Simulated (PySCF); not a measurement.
Compound: C3H7NO.
Geometry (GFN2-xTB, Å), atoms numbered from 1 in this order:
```
atom  x, y, z in Å
C1     1.7564    0.5577   -0.0888
O2     0.3822    0.5869    0.1880
C3    -0.2896   -0.5823   -0.2096
C4    -1.7542   -0.4666    0.1240
N5    -2.3352    0.4938    0.6717
H6     1.9440    0.4513   -1.1649
H7     2.1632    1.5051    0.2588
H8     2.2514   -0.2672    0.4391
H9     0.1262   -1.4672    0.3018
H10   -0.1813   -0.7480   -1.2950
H11   -2.3496   -1.3322   -0.1540
H12   -1.7124    1.2680    0.9030
```

A PySCF run (density fitting, gas phase, GFN2-xTB geometry) gave HOMO -5.95 eV, LUMO -1.20 eV, dipole 3.38 D.

Question: Which of these levels was it?
A. PW91/def2-SVPD
B. B97-2/aug-cc-pVDZ
C. PBE0/IGLO-III

Answer: A. It is PW91/def2-SVPD. All candidates on this geometry:

```
                            level and settings           kind  basis functions  SCF cycles     E (Eh)  HOMO (eV)  LUMO (eV)  dipole (D)
PW91/def2-SVPD, fitting basis def2-qzvpp-jkfit            GGA              159          11  -248.2038      -5.95      -1.20        3.38
  B97-2/aug-cc-pVDZ, energy threshold 1e-11 Eh  global hybrid              178          11  -248.4126      -7.15      -0.14        3.44
      PBE0/IGLO-III, energy threshold 1e-11 Eh  global hybrid              245          12  -248.2799      -7.44       0.03        3.46
```

The nearest other candidate, by the summed differences of HOMO and LUMO, is B97-2/aug-cc-pVDZ: its HOMO differs by -1.20 eV and its LUMO by +1.06 eV.

Timing: 3 timed runs behind this (inputs of 12 atoms) took 16 to 23 s of wall time each, on one thread of Arm Neoverse V1. Of these: PW91/def2-SVPD NMR shielding, 16 s; B97-2/aug-cc-pVDZ indirect spin-spin coupling, 20 s. This isn't a like-for-like benchmark. The hosts were shared, so the times are rough.
